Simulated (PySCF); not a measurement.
# Li2⁺: spin, charge, geometry and surroundings

Aim: change spin, charge, geometry, field or solvent of Li2⁺, one at a time, and compare with the base run.

Computed with PySCF 2.14.0. Level: each script names its method and basis.

## 1. The system as given

Li2⁺: 2 atoms, charge 1, spin multiplicity 2.

No contacts short enough for the rule that draws bonds.

## 2. The base run

File input.py:

```python
from pyscf import gto, scf, mp

mol = gto.M(
    atom='Li 0 0 0; Li 0 0 2.804',
    basis='cc-pvtz-dk',
    charge=1,
    spin=1,
    symmetry=True,
    verbose=4,
)
mf = scf.UHF(mol)
mf = mf.sfx2c1e()
mf.kernel()
mp.MP2(mf).kernel()
mf.dip_moment()
print('orbital energies (hartree):', [e[max(0, n-3):n+3].round(4) for e, n in zip(mf.mo_energy, mol.nelec)])
```

Started as:

```sh
$ OMP_NUM_THREADS=1 python input.py
```

Its log is not repeated here.

Base result: E(SCF) = -14.715178 Eh, 8 cycles, E(MP2) − E(SCF) = -0.02308 Eh, ⟨S²⟩ = 0.750.

The bond length is a typed value, not an optimised one. The dipole of an ion depends on the origin.

## 3. Bond 4.206 Å

Edit 1 changes bond length: 2.804 Å → 4.206 Å.

Edit input.py of step 2 so:

```diff
@@ -3,3 +3,3 @@
 mol = gto.M(
-    atom='Li 0 0 0; Li 0 0 2.804',
+    atom='Li 0 0 0; Li 0 0 4.206',
     basis='cc-pvtz-dk',
```

Started as:

```sh
$ OMP_NUM_THREADS=1 python input.py
```

Standard output, shortened:

```text
[lines on the frontier levels of each cycle are left out]
PySCF version 2.14.0

[INPUT] verbose = 4
[INPUT] num. atoms = 2
[INPUT] num. electrons = 5
[INPUT] charge = 1
[INPUT] spin (= nelec alpha-beta = 2S) = 1
[INPUT] symmetry True subgroup None
[INPUT] Mole.unit = angstrom
[INPUT] Symbol           X                Y                Z      unit          X                Y                Z       unit  Magmom
[INPUT]  1 Li     0.000000000000   0.000000000000   0.000000000000 AA    0.000000000000   0.000000000000   0.000000000000 Bohr   0.0
[INPUT]  2 Li     0.000000000000   0.000000000000   4.206000000000 AA    0.000000000000   0.000000000000   7.948188079921 Bohr   0.0

nuclear repulsion = 1.13233354690442
point group symmetry = Dooh
symmetry origin: [0.         0.         3.97409404]
symmetry axis x: [1. 0. 0.]
symmetry axis y: [0. 1. 0.]
symmetry axis z: [0. 0. 1.]
num. orbitals of irrep A1g = 10
num. orbitals of irrep E1gx = 6
num. orbitals of irrep E1gy = 6
num. orbitals of irrep A1u = 10
num. orbitals of irrep E1uy = 6
num. orbitals of irrep E1ux = 6
num. orbitals of irrep E2gx = 3
num. orbitals of irrep E2gy = 3
num. orbitals of irrep E3gx = 1
num. orbitals of irrep E3gy = 1
num. orbitals of irrep E2uy = 3
num. orbitals of irrep E2ux = 3
num. orbitals of irrep E3uy = 1
num. orbitals of irrep E3ux = 1
number of shells = 18
number of NR pGTOs = 86
number of NR cGTOs = 60
basis = cc-pvtz-dk
ecp = {}

******** <class 'pyscf.x2c.sfx2c1e.sfX2C1eSymAdaptedUHF'> ********
method = sfX2C1eSymAdaptedUHF
initial guess = minao
damping factor = 0
level_shift factor = 0
DIIS = <class 'pyscf.scf.diis.CDIIS'>
diis_start_cycle = 1
diis_space = 8
diis_damp = 0
SCF conv_tol = 1e-09
SCF conv_tol_grad = None
SCF max_cycles = 50
direct_scf = True
direct_scf_tol = 1e-13
number electrons alpha = 3  beta = 2

******** <class 'pyscf.x2c.sfx2c1e.SpinFreeX2CHelper'> ********
approx = 1e
xuncontract = 1
Freeze 0 electrons in irreps []
    5 free electrons in irreps A1g E1gx E1gy A1u E1uy E1ux E2gx E2gy E3gx E3gy E2uy E2ux E3uy E3ux
Set gradient conv threshold to 3.16228e-05
init E= -14.7589928498377

cycle= 1 E= -14.6894083276773  delta_E= 0.0696  |g|= 0.0443  |ddm|= 0.641
cycle= 2 E= -14.701525800791  delta_E= -0.0121  |g|= 0.0258  |ddm|= 0.224
cycle= 3 E= -14.7068180308993  delta_E= -0.00529  |g|= 0.00781  |ddm|= 0.178
cycle= 4 E= -14.707231775999  delta_E= -0.000414  |g|= 0.00183  |ddm|= 0.0411
cycle= 5 E= -14.7072517590812  delta_E= -2e-05  |g|= 0.000232  |ddm|= 0.0147
cycle= 6 E= -14.7072519844408  delta_E= -2.25e-07  |g|= 1.9e-05  |ddm|= 0.00181
cycle= 7 E= -14.7072519858514  delta_E= -1.41e-09  |g|= 3.65e-06  |ddm|= 0.000121
cycle= 8 E= -14.7072519858921  delta_E= -4.07e-11  |g|= 3.21e-07  |ddm|= 1.95e-05
Extra cycle  E= -14.7072519858924  delta_E= -2.66e-13  |g|= 1.16e-07  |ddm|= 7.84e-07
converged SCF energy = -14.7072519858924  <S^2> = 0.75000438  2S+1 = 2.0000044

******** <class 'pyscf.mp.ump2.UMP2'> ********
nocc = (np.int64(3), np.int64(2)), nmo = (60, 60)
E(UMP2) = -14.7295361865706  E_corr = -0.0222842006782147
E(SCS-UMP2) = -14.7338929413661  E_corr = -0.0266409554737253
E_corr(same-spin) = -0.000115483084768203
E_corr(oppo-spin) = -0.0221687175934465
Dipole moment(X, Y, Z, Debye): -0.00000,  0.00000, 10.10114
orbital energies (hartree): [array([-2.6824, -2.6824, -0.3591, -0.146 , -0.1044, -0.1044]), array([-2.6754, -2.6754, -0.1371, -0.1225, -0.0849])]
```

It took 0.88 s on 1 thread of Intel Xeon Platinum 8559C, shared host.

Result: E(SCF) = -14.707252 Eh (+0.2157 eV from the base), 8 cycles, E(MP2) − E(SCF) = -0.02228 Eh, ⟨S²⟩ = 0.750.

## 4. PCM, ε = 4.71

Edit 2 changes solvent: none (gas phase) → PCM, ε = 4.71; step after the SCF: mp2 → analyze.

File input.py:

```python
from pyscf import gto, scf, solvent

mol = gto.M(
    atom='Li 0 0 0; Li 0 0 2.804',
    basis='cc-pvtz-dk',
    charge=1,
    spin=1,
    symmetry=True,
    verbose=4,
)
mf = scf.UHF(mol)
mf = mf.sfx2c1e()
mf = solvent.PCM(mf)
mf.with_solvent.eps = 4.71
mf.kernel()
mf.analyze()
print('orbital energies (hartree):', [e[max(0, n-3):n+3].round(4) for e, n in zip(mf.mo_energy, mol.nelec)])
```

Started as:

```sh
$ OMP_NUM_THREADS=1 python input.py
```

Standard output:

```text
[lines on the frontier levels of each cycle are left out]
[... 11 set-up lines left out, the same as in an earlier log ...]
[INPUT]  2 Li     0.000000000000   0.000000000000   2.804000000000 AA    0.000000000000   0.000000000000   5.298792053280 Bohr   0.0
[... 1 set-up line left out, the same as in an earlier log ...]
nuclear repulsion = 1.69850032035663
[... 1 set-up line left out, the same as in an earlier log ...]
symmetry origin: [0.         0.         2.64939603]
[... 23 set-up lines left out, the same as in an earlier log ...]
******** <class 'pyscf.solvent._attach_solvent.PCMsfX2C1eSymAdaptedUHF'> ********
method = PCMsfX2C1eSymAdaptedUHF
[... 17 set-up lines left out, the same as in an earlier log ...]
******** <class 'pyscf.solvent.pcm.PCM'> (In testing) ********
[... 1 set-up line left out, the same as in an earlier log ...]
WARN: PCM is an experimental feature. It is still in testing.
Features and APIs may be changed in the future.
[... 1 set-up line left out, the same as in an earlier log ...]
lebedev_order = 29 (302 grids per sphere)
eps = 4.71
frozen = False
[... 3 set-up lines left out, the same as in an earlier log ...]
PCM E_diel = -0.00126998905081498
Solvent Energy = -0.00126998905081498
init E= -14.8020309937871

PCM E_diel = -0.0850210699968264
Solvent Energy = -0.0850210699968264
cycle= 1 E= -14.7723882041202  delta_E= 0.0296  |g|= 0.0478  |ddm|= 0.603
PCM E_diel = -0.0810242219705511
Solvent Energy = -0.0810242219705511
cycle= 2 E= -14.784918703043  delta_E= -0.0125  |g|= 0.0321  |ddm|= 0.163
PCM E_diel = -0.0784128368605239
Solvent Energy = -0.0784128368605239
cycle= 3 E= -14.7925220505105  delta_E= -0.0076  |g|= 0.00952  |ddm|= 0.179
PCM E_diel = -0.0780963945740547
Solvent Energy = -0.0780963945740547
cycle= 4 E= -14.7930352431545  delta_E= -0.000513  |g|= 0.002  |ddm|= 0.0418
PCM E_diel = -0.0781376962179519
Solvent Energy = -0.0781376962179519
cycle= 5 E= -14.7930475113835  delta_E= -1.23e-05  |g|= 0.000146  |ddm|= 0.0139
PCM E_diel = -0.0781355112412387
Solvent Energy = -0.0781355112412387
cycle= 6 E= -14.7930475945558  delta_E= -8.32e-08  |g|= 3.27e-05  |ddm|= 0.00073
PCM E_diel = -0.0781374149919376
Solvent Energy = -0.0781374149919376
cycle= 7 E= -14.7930475983383  delta_E= -3.78e-09  |g|= 7.76e-06  |ddm|= 0.000247
PCM E_diel = -0.0781374863579868
Solvent Energy = -0.0781374863579868
cycle= 8 E= -14.7930475986229  delta_E= -2.85e-10  |g|= 6.28e-07  |ddm|= 4.15e-05
PCM E_diel = -0.0781374952097794
Solvent Energy = -0.0781374952097794
Extra cycle  E= -14.7930475986236  delta_E= -7.35e-13  |g|= 2.11e-07  |ddm|= 1.61e-06
converged SCF energy = -14.7930475986236  <S^2> = 0.75001033  2S+1 = 2.0000103
**** SCF Summaries ****
Total Energy =                         -14.793047598623627
Nuclear Repulsion Energy =               1.698500320356634
One-electron Energy =                  -21.692051300211446
Two-electron Energy =                    5.278640876440966
Two-electron Coulomb Energy =            8.756488556427382
DFT Exchange-Correlation Energy =       -3.477847679986415
TODO: total wave-function symmetry for Dooh
alpha occupancy for each irrep:    A1g E1gx E1gy  A1u E1uy E1ux E2gx E2gy E3gx E3gy E2uy E2ux E3uy E3ux
                                     2    0    0    1    0    0    0    0    0    0    0    0    0    0
beta  occupancy for each irrep:    A1g E1gx E1gy  A1u E1uy E1ux E2gx E2gy E3gx E3gy E2uy E2ux E3uy E3ux
                                     1    0    0    1    0    0    0    0    0    0    0    0    0    0
**** MO energy ****
alpha MO #1 (A1g #1), energy= -2.53046967270351 occ= 1
alpha MO #2 (A1u #1), energy= -2.530155289434 occ= 1
alpha MO #3 (A1g #2), energy= -0.283294938184723 occ= 1
alpha MO #4 (A1u #2), energy= -0.00480253348464199 occ= 0
alpha MO #5 (E1uy #1), energy= -0.00118235917150256 occ= 0
alpha MO #6 (E1ux #1), energy= -0.00118235917150256 occ= 0
alpha MO #7 (A1g #3), energy= 0.0144210709575412 occ= 0
alpha MO #8 (E1gx #1), energy= 0.0368930616755766 occ= 0
alpha MO #9 (E1gy #1), energy= 0.0368930616755766 occ= 0
alpha MO #10 (A1u #3), energy= 0.0485973153242143 occ= 0
alpha MO #11 (A1g #4), energy= 0.0636570276223511 occ= 0
alpha MO #12 (E1uy #2), energy= 0.0760438286856877 occ= 0
alpha MO #13 (E1ux #2), energy= 0.0760438286856877 occ= 0
alpha MO #14 (A1g #5), energy= 0.124849873536801 occ= 0
alpha MO #15 (E1gx #2), energy= 0.131466731456688 occ= 0
alpha MO #16 (E1gy #2), energy= 0.131466731456688 occ= 0
alpha MO #17 (A1u #4), energy= 0.135136158943241 occ= 0
alpha MO #18 (E2gx #1), energy= 0.180694053999464 occ= 0
alpha MO #19 (E2gy #1), energy= 0.180694053999464 occ= 0
alpha MO #20 (A1u #5), energy= 0.205136027896968 occ= 0
alpha MO #21 (E1uy #3), energy= 0.219839772570075 occ= 0
alpha MO #22 (E1ux #3), energy= 0.219839772570075 occ= 0
alpha MO #23 (E2uy #1), energy= 0.247311390873176 occ= 0
alpha MO #24 (E2ux #1), energy= 0.247311390873176 occ= 0
alpha MO #25 (A1g #6), energy= 0.271158233608888 occ= 0
alpha MO #26 (E1gx #3), energy= 0.329752785098831 occ= 0
alpha MO #27 (E1gy #3), energy= 0.329752785098831 occ= 0
alpha MO #28 (A1u #6), energy= 0.363766170406724 occ= 0
alpha MO #29 (E1uy #4), energy= 0.415388503964575 occ= 0
alpha MO #30 (E1ux #4), energy= 0.415388503964575 occ= 0
alpha MO #31 (E1gx #4), energy= 0.432503685131085 occ= 0
alpha MO #32 (E1gy #4), energy= 0.432503685131085 occ= 0
alpha MO #33 (A1u #7), energy= 0.466128873875096 occ= 0
alpha MO #34 (A1g #7), energy= 0.468093791850094 occ= 0
alpha MO #35 (E1uy #5), energy= 0.623673957244275 occ= 0
alpha MO #36 (E1ux #5), energy= 0.623673957244275 occ= 0
alpha MO #37 (E2gx #2), energy= 0.645105525333287 occ= 0
alpha MO #38 (E2gy #2), energy= 0.645105525333287 occ= 0
alpha MO #39 (E3uy #1), energy= 0.687168212741959 occ= 0
alpha MO #40 (E3ux #1), energy= 0.687168212741959 occ= 0
alpha MO #41 (E2gx #3), energy= 0.696534294485678 occ= 0
alpha MO #42 (E2gy #3), energy= 0.696534294485678 occ= 0
alpha MO #43 (A1g #8), energy= 0.697245532710037 occ= 0
alpha MO #44 (E2uy #2), energy= 0.717952703808371 occ= 0
alpha MO #45 (E2ux #2), energy= 0.717952703808371 occ= 0
alpha MO #46 (E3gx #1), energy= 0.757818097013365 occ= 0
alpha MO #47 (E3gy #1), energy= 0.757818097013365 occ= 0
alpha MO #48 (E1gx #5), energy= 0.785763036558726 occ= 0
alpha MO #49 (E1gy #5), energy= 0.785763036558726 occ= 0
alpha MO #50 (E1uy #6), energy= 0.84328637659709 occ= 0
alpha MO #51 (E1ux #6), energy= 0.84328637659709 occ= 0
alpha MO #52 (A1u #8), energy= 0.853916773627128 occ= 0
alpha MO #53 (E2uy #3), energy= 0.891943024694749 occ= 0
alpha MO #54 (E2ux #3), energy= 0.891943024694749 occ= 0
alpha MO #55 (A1g #9), energy= 0.903410529144961 occ= 0
alpha MO #56 (A1u #9), energy= 0.980850577287583 occ= 0
alpha MO #57 (E1gx #6), energy= 1.07839947549036 occ= 0
alpha MO #58 (E1gy #6), energy= 1.07839947549036 occ= 0
alpha MO #59 (A1g #10), energy= 2.7303715106144 occ= 0
alpha MO #60 (A1u #10), energy= 3.08427464232684 occ= 0
beta  MO #1 (A1g #1), energy= -2.51934045354289 occ= 1
beta  MO #2 (A1u #1), energy= -2.51916842778223 occ= 1
beta  MO #3 (A1g #2), energy= -0.0169345736399711 occ= 0
beta  MO #4 (A1u #2), energy= 0.00135076605953399 occ= 0
beta  MO #5 (E1uy #1), energy= 0.0139211942096009 occ= 0
beta  MO #6 (E1ux #1), energy= 0.0139211942096009 occ= 0
beta  MO #7 (A1g #3), energy= 0.0331868816775605 occ= 0
beta  MO #8 (E1gx #1), energy= 0.038136509237849 occ= 0
beta  MO #9 (E1gy #1), energy= 0.038136509237849 occ= 0
beta  MO #10 (A1u #3), energy= 0.0558305161429997 occ= 0
beta  MO #11 (E1uy #2), energy= 0.10227088053715 occ= 0
beta  MO #12 (E1ux #2), energy= 0.10227088053715 occ= 0
beta  MO #13 (A1g #4), energy= 0.109589861144023 occ= 0
beta  MO #14 (A1g #5), energy= 0.130052157702969 occ= 0
beta  MO #15 (A1u #4), energy= 0.136279932565479 occ= 0
beta  MO #16 (E1gx #2), energy= 0.140840485762465 occ= 0
beta  MO #17 (E1gy #2), energy= 0.140840485762465 occ= 0
beta  MO #18 (E2gx #1), energy= 0.191418392764872 occ= 0
beta  MO #19 (E2gy #1), energy= 0.191418392764872 occ= 0
beta  MO #20 (A1u #5), energy= 0.22554620146757 occ= 0
beta  MO #21 (E1uy #3), energy= 0.233067096074713 occ= 0
beta  MO #22 (E1ux #3), energy= 0.233067096074713 occ= 0
beta  MO #23 (E2uy #1), energy= 0.251069879359047 occ= 0
beta  MO #24 (E2ux #1), energy= 0.251069879359047 occ= 0
beta  MO #25 (A1g #6), energy= 0.293946548975474 occ= 0
beta  MO #26 (E1gx #3), energy= 0.333763437152588 occ= 0
beta  MO #27 (E1gy #3), energy= 0.333763437152588 occ= 0
beta  MO #28 (A1u #6), energy= 0.365179314204218 occ= 0
beta  MO #29 (E1uy #4), energy= 0.425814469372723 occ= 0
beta  MO #30 (E1ux #4), energy= 0.425814469372723 occ= 0
beta  MO #31 (E1gx #4), energy= 0.439004381823443 occ= 0
beta  MO #32 (E1gy #4), energy= 0.439004381823443 occ= 0
beta  MO #33 (A1g #7), energy= 0.480183230820212 occ= 0
beta  MO #34 (A1u #7), energy= 0.493845415643167 occ= 0
beta  MO #35 (E1uy #5), energy= 0.651742517271869 occ= 0
beta  MO #36 (E1ux #5), energy= 0.651742517271869 occ= 0
beta  MO #37 (E2gx #2), energy= 0.666155269679367 occ= 0
beta  MO #38 (E2gy #2), energy= 0.666155269679367 occ= 0
beta  MO #39 (E3uy #1), energy= 0.695497090913517 occ= 0
beta  MO #40 (E3ux #1), energy= 0.695497090913517 occ= 0
beta  MO #41 (E2gx #3), energy= 0.70078676399088 occ= 0
beta  MO #42 (E2gy #3), energy= 0.70078676399088 occ= 0
beta  MO #43 (A1g #8), energy= 0.717770704945502 occ= 0
beta  MO #44 (E2uy #2), energy= 0.725167645390053 occ= 0
beta  MO #45 (E2ux #2), energy= 0.725167645390053 occ= 0
beta  MO #46 (E3gx #1), energy= 0.763444937568886 occ= 0
beta  MO #47 (E3gy #1), energy= 0.763444937568886 occ= 0
beta  MO #48 (E1gx #5), energy= 0.793647218101182 occ= 0
beta  MO #49 (E1gy #5), energy= 0.793647218101182 occ= 0
beta  MO #50 (E1uy #6), energy= 0.85114512879147 occ= 0
beta  MO #51 (E1ux #6), energy= 0.85114512879147 occ= 0
beta  MO #52 (A1u #8), energy= 0.858296065345758 occ= 0
beta  MO #53 (E2uy #3), energy= 0.899335362722177 occ= 0
beta  MO #54 (E2ux #3), energy= 0.899335362722177 occ= 0
beta  MO #55 (A1g #9), energy= 0.918630254949357 occ= 0
beta  MO #56 (A1u #9), energy= 1.00093858818543 occ= 0
beta  MO #57 (E1gx #6), energy= 1.08862626889884 occ= 0
beta  MO #58 (E1gy #6), energy= 1.08862626889884 occ= 0
beta  MO #59 (A1g #10), energy= 2.745274428651 occ= 0
beta  MO #60 (A1u #10), energy= 3.09328550171055 occ= 0
 ** Mulliken pop alpha/beta on meta-lowdin orthogonal AOs **
 ** Mulliken pop       alpha | beta **
pop of  0 Li 1s        0.99993 | 0.99983
pop of  0 Li 2s        0.38741 | 0.00016
pop of  0 Li 3s        0.00452 | 0.00000
pop of  0 Li 4s        0.00797 | 0.00000
pop of  0 Li 2px       0.00000 | 0.00000
pop of  0 Li 2py       0.00000 | 0.00000
pop of  0 Li 2pz       0.06044 | 0.00000
pop of  0 Li 3px       0.00000 | 0.00000
pop of  0 Li 3py       0.00000 | 0.00000
pop of  0 Li 3pz       0.01741 | 0.00001
pop of  0 Li 4px       0.00000 | 0.00000
pop of  0 Li 4py       0.00000 | 0.00000
pop of  0 Li 4pz       0.01796 | 0.00000
pop of  0 Li 3dxy      0.00000 | 0.00000
pop of  0 Li 3dyz      0.00000 | 0.00000
pop of  0 Li 3dz^2     0.00233 | 0.00000
pop of  0 Li 3dxz      0.00000 | 0.00000
pop of  0 Li 3dx2-y2    0.00000 | 0.00000
pop of  0 Li 4dxy      0.00000 | 0.00000
pop of  0 Li 4dyz      0.00000 | 0.00000
pop of  0 Li 4dz^2     0.00177 | 0.00000
pop of  0 Li 4dxz      0.00000 | 0.00000
pop of  0 Li 4dx2-y2    0.00000 | 0.00000
pop of  0 Li 4f-3      0.00000 | 0.00000
pop of  0 Li 4f-2      0.00000 | 0.00000
pop of  0 Li 4f-1      0.00000 | 0.00000
pop of  0 Li 4f+0      0.00026 | 0.00000
pop of  0 Li 4f+1      0.00000 | 0.00000
pop of  0 Li 4f+2      0.00000 | 0.00000
pop of  0 Li 4f+3      0.00000 | 0.00000
pop of  1 Li 1s        0.99993 | 0.99983
pop of  1 Li 2s        0.38741 | 0.00016
pop of  1 Li 3s        0.00452 | 0.00000
pop of  1 Li 4s        0.00797 | 0.00000
pop of  1 Li 2px       0.00000 | 0.00000
pop of  1 Li 2py       0.00000 | 0.00000
pop of  1 Li 2pz       0.06044 | 0.00000
pop of  1 Li 3px       0.00000 | 0.00000
pop of  1 Li 3py       0.00000 | 0.00000
pop of  1 Li 3pz       0.01741 | 0.00001
pop of  1 Li 4px       0.00000 | 0.00000
pop of  1 Li 4py       0.00000 | 0.00000
pop of  1 Li 4pz       0.01796 | 0.00000
pop of  1 Li 3dxy      0.00000 | 0.00000
pop of  1 Li 3dyz      0.00000 | 0.00000
pop of  1 Li 3dz^2     0.00233 | 0.00000
pop of  1 Li 3dxz      0.00000 | 0.00000
pop of  1 Li 3dx2-y2    0.00000 | 0.00000
pop of  1 Li 4dxy      0.00000 | 0.00000
pop of  1 Li 4dyz      0.00000 | 0.00000
pop of  1 Li 4dz^2     0.00177 | 0.00000
pop of  1 Li 4dxz      0.00000 | 0.00000
pop of  1 Li 4dx2-y2    0.00000 | 0.00000
pop of  1 Li 4f-3      0.00000 | 0.00000
pop of  1 Li 4f-2      0.00000 | 0.00000
pop of  1 Li 4f-1      0.00000 | 0.00000
pop of  1 Li 4f+0      0.00026 | 0.00000
pop of  1 Li 4f+1      0.00000 | 0.00000
pop of  1 Li 4f+2      0.00000 | 0.00000
pop of  1 Li 4f+3      0.00000 | 0.00000
In total             3.00000 | 2.00000
 ** Mulliken atomic charges   ( Nelec_alpha | Nelec_beta ) **
charge of  0Li =      0.50000  (     1.50000      1.00000 )
charge of  1Li =      0.50000  (     1.50000      1.00000 )
Dipole moment(X, Y, Z, Debye): -0.00000,  0.00000,  6.73409
orbital energies (hartree): [array([-2.5305e+00, -2.5302e+00, -2.8330e-01, -4.8000e-03, -1.2000e-03,
       -1.2000e-03]), array([-2.5193e+00, -2.5192e+00, -1.6900e-02,  1.4000e-03,  1.3900e-02])]
```

It took 2.2 s on 1 thread of Intel Xeon Platinum 8559C, shared host.

This run: E(SCF) = -14.793048 Eh (-2.1189 eV from the base), 8 cycles, ⟨S²⟩ = 0.750.

## 5. Charge +2 (singlet)

Edit 3 changes charge: 1 → 2; spin (2S): 1 → 0.

Edit input.py of step 2 so:

```diff
@@ -5,4 +5,4 @@
     basis='cc-pvtz-dk',
-    charge=1,
-    spin=1,
+    charge=2,
+    spin=0,
     symmetry=True,
```

Started as:

```sh
$ OMP_NUM_THREADS=1 python input.py
```

Standard output, shortened:

```text
[lines on the frontier levels of each cycle are left out]
[... 4 set-up lines left out, the same as in an earlier log ...]
[INPUT] num. electrons = 4
[INPUT] charge = 2
[INPUT] spin (= nelec alpha-beta = 2S) = 0
[... 46 set-up lines left out, the same as in an earlier log ...]
number electrons alpha = 2  beta = 2
[... 5 set-up lines left out, the same as in an earlier log ...]
    4 free electrons in irreps A1g E1gx E1gy A1u E1uy E1ux E2gx E2gy E3gx E3gy E2uy E2ux E3uy E3ux
[... 1 set-up line left out, the same as in an earlier log ...]
init E= -14.800946595036
cycle= 1 E= -14.2853705479772  delta_E= 0.516  |g|= 0.0212  |ddm|= 0.688
cycle= 2 E= -14.2855304045449  delta_E= -0.00016  |g|= 0.0026  |ddm|= 0.0293
cycle= 3 E= -14.2855330112972  delta_E= -2.61e-06  |g|= 0.000138  |ddm|= 0.00294
cycle= 4 E= -14.2855330189986  delta_E= -7.7e-09  |g|= 4.62e-06  |ddm|= 0.000146
cycle= 5 E= -14.2855330190076  delta_E= -8.96e-12  |g|= 3.33e-07  |ddm|= 7.43e-06
Extra cycle  E= -14.2855330190076  delta_E= -4.26e-14  |g|= 1.01e-07  |ddm|= 7.6e-07
converged SCF energy = -14.2855330190076  <S^2> = 2.8865799e-15  2S+1 = 1

******** <class 'pyscf.mp.ump2.UMP2'> ********
nocc = (np.int64(2), np.int64(2)), nmo = (60, 60)
E(UMP2) = -14.3080424010315  E_corr = -0.0225093820238546
E(SCS-UMP2) = -14.3125436604733  E_corr = -0.027010641465692
E_corr(same-spin) = -7.11880307984955e-07
E_corr(oppo-spin) = -0.0225086701435467
Dipole moment(X, Y, Z, Debye): -0.00000,  0.00000, 13.46819
orbital energies (hartree): [array([-2.9813, -2.9811, -0.4291, -0.319 , -0.319 ]), array([-2.9813, -2.9811, -0.4291, -0.319 , -0.319 ])]
```

It took 0.81 s on 1 thread of Intel Xeon Platinum 8559C, shared host.

Result: E(SCF) = -14.285533 Eh (+11.6912 eV from the base), 5 cycles, E(MP2) − E(SCF) = -0.02251 Eh.

(Continued in part 2 of 2.)
